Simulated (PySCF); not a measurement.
Here is a job for PySCF.
```python
from pyscf import gto, scf, dft

mol = gto.Mole()
mol.atom = '''
    O     0.275249   -0.584207   -0.623035
    C     0.094019    0.903338   -0.294032
    C     1.024605   -1.203596    0.342290
    C    -1.279346    1.022850    0.395882
    H    -0.065096    1.311894   -1.335595
    H     1.248775   -2.231603    0.010340
    H     1.982234   -0.682047    0.532920
    H     0.501825   -1.276230    1.317668
    H    -2.141258    0.558954   -0.131568
    H    -1.248100    0.571009    1.396632
    H    -1.516041    2.086133    0.529044
'''
mol.basis = 'def2-svp'
mol.charge = 0
mol.spin = 3
mol.verbose = 3
mol.build()

mf = dft.ROKS(mol)
mf.xc = 'r2scan'
mf = mf.density_fit(auxbasis='def2-universal-jkfit')
mf.kernel()
```

Problem. What does this run give for the total energy, nuclear repulsion energy, <S^2>, dipole moment, Mulliken (on the basis functions themselves) charges in atom order?

Solution. 
total energy: -193.1182 Eh
nuclear repulsion energy: 123.8441 Eh
<S^2>: 3.750
dipole moment: 1.45 D
Mulliken (on the basis functions themselves) charges in atom order: O1 -0.04, C2 -0.22, C3 0.07, C4 -0.08, H5 0.04, H6 0.05, H7 -0.02, H8 0.05, H9 0.06, H10 0.04, H11 0.04

The input sets three unpaired electrons (a quartet), which is an excited spin state of this radical: its ground state is a doublet. The values belong to the quartet on which the SCF converged, which isn't shown to be the lowest quartet.
